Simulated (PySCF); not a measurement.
## A survey of ²⁹Si NMR shifts

Computational details: PBE0-D3(BJ)/def2-SVP structure, GIAO PBE0/pcSseg-1 shieldings, in PySCF 2.14.0 with density-fitted response routines (no solvent, a single conformation, one averaged value for each set of equivalent atoms, non-relativistic).

Shieldings were converted by a linear fit to measured shifts: ²⁹Si: δ = 279.39 − 0.832σ (rms 9.7 ppm, 87 shifts, 23.4 ppm with the 5 outliers that the fit left out vs TMS, solution or neat liquid). Occasional misses reach two or three times the rms, and more in compound classes unlike the fitted ones.

Task: Give the ²⁹Si shifts of `FC(F)O[C@@H]1CCO[SiH2]1`, `O=C(O[SiH3])C(CF)CF`, `FC(F)O[C@H]1CC[SiH2]O1`, `C=C(O[SiH3])C(F)(F)F`, `FC(F)[C@H]1CCO[SiH2]O1`, `FC[C@@H]1O[SiH2]O[C@H]1CF`.

Result: 
```csv
compound,environment,δ (ppm)
FC(F)O[C@@H]1CCO[SiH2]1,"silicon bonded to C, O, 2 H, in a 5-membered ring",-8.2
O=C(O[SiH3])C(CF)CF,"silicon bonded to O, 3 H",-39.1
FC(F)O[C@H]1CC[SiH2]O1,"silicon bonded to C, O, 2 H, in a 5-membered ring",-4.0
C=C(O[SiH3])C(F)(F)F,"silicon bonded to O, 3 H",-36.3
FC(F)[C@H]1CCO[SiH2]O1,"silicon bonded to 2 O, 2 H, in a 6-membered ring",-35.5
FC[C@@H]1O[SiH2]O[C@H]1CF,"silicon bonded to 2 O, 2 H, in a 5-membered ring",-9.0
```

Task: Order these by ²⁹Si shift, lowest first.
A. COC(=O)[SiH2][CH2][GeH3]
B. [SiH3][Ge@H]([GeH3])[CH]1CCCC1
C. FC(F)C1CO[SiH2]OC1
D. FC[C@@H]1O[SiH2]O[C@@H]1CF
E. [O+]#[Si-]

Result: B (-97.2 ppm, silicon bonded to Ge, 3 H), A (-54.0 ppm, silicon bonded to 2 C, 2 H), C (-32.5 ppm, silicon bonded to 2 O, 2 H, in a 6-membered ring), D (-9.3 ppm, silicon bonded to 2 O, 2 H, in a 5-membered ring), E (93.2 ppm, silicon bonded to O).

Relativistic effects, spin–orbit coupling among them, are left out; they matter for the fourth-row atoms present and their neighbours.

Run times: 11 timed runs behind this (PBE0/pcSseg-1 NMR shielding; inputs of 2 to 24 atoms) needed 1.2 s to 2.3 min of wall time each (median 37 s), on one thread of various Arm Neoverse processors (where recorded). Some hosts were shared with other jobs.
